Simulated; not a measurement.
I need a ladder of methods at one geometry of AlH3N, SMILES [NH2][AlH]. Use the program through its Python package. Use (for the species named): B3LYP, cc-pVDZ basis, multiplicity 2. The script varies functional: b3lyp, r2scan0, r2scan, revpbe.

```xyz
5

N    -0.2695   -0.7325    0.5257
Al    0.7054    0.9010    0.2600
H     0.2861   -1.4911    0.3073
H    -0.9784   -0.6841   -0.2321
H     0.3063    1.9330   -0.9024
```

Script `run_methods.py`:
```python
from pathlib import Path

import dft as az
import numpy as np

geometry_ang = [
    ("N", (-0.2695, -0.7325, 0.5257)),
    ("Al", (0.7054, 0.901, 0.26)),
    ("H", (0.2861, -1.4911, 0.3073)),
    ("H", (-0.9784, -0.6841, -0.2321)),
    ("H", (0.3063, 1.933, -0.9024)),
]
mol = az.Crystal.molecule()
for symbol, xyz in geometry_ang:
    mol = mol.atom(symbol, xyz)

job = mol.calculation().basis(gaussian="cc-pVDZ").spin("collinear", total=1).scf(lower_state_search="off")

print("functional    E (Ha)        dipole (D)   HOMO (eV)  LUMO (eV)")
for name in ["b3lyp", "r2scan0", "r2scan", "revpbe"]:
    report = job.functional(name).forces().orbitals().run(runs_dir="runs").report
    lines = Path(report["orbitals_path"]).read_text().splitlines()
    field_of = lambda key: [line.split("=")[1].strip() for line in lines if line.startswith(key)]
    orbitals = [(27.211386 * float(e), s, float(n)) for e, s, n in zip(field_of("Ene="), field_of("Spin="), field_of("Occup="))]
    homo = max(e for e, _, n in orbitals if n > 0.5)
    lumo = min(e for e, _, n in orbitals if n < 0.5)
    dipole = 4.803205 * np.linalg.norm(report["charge_distribution"]["dipole_moment_e_ang"])
    print(f"{name:10s} {report['free_energy_ev'] / 27.211386246:14.6f} {dipole:9.3f} {homo:11.3f} {lumo:10.3f}")
```

Running `python run_methods.py` prints:
```text
functional    E (Ha)        dipole (D)   HOMO (eV)  LUMO (eV)
b3lyp         -298.968186     1.025      -5.181     -2.359
r2scan0       -298.875370     1.045      -5.646     -1.794
r2scan        -298.886851     1.032      -4.722     -2.368
revpbe        -298.877672     1.038      -4.415     -2.688
```

What to keep in mind:
- The settings weren't tested for convergence.
- The geometry is a force-field or estimated start, not a minimum of this method, and the basis set is short of its limit. A lower total doesn't mark the better method: functionals have no common bound, and MP2 and coupled cluster aren't variational.
- The species is open-shell (spin multiplicity 2).
- b3lyp holds the VWN-RPA fit, as in Gaussian; the form of ORCA and Turbomole is b3lyp5.
- Levels such as HOMO and LUMO are orbital energies: with these approximate functionals they aren't the ionisation energy and electron affinity, and their gap isn't the fundamental gap.
- For Al to Cl the sets with a tight d function, cc-pV(X+d)Z, are usual.
- Hardware and time: 8 s on 1 thread of Arm Neoverse V1 (shared host), peak memory 0.16 GiB.

(Lines on the test bed's own set-up are left out of the output.)
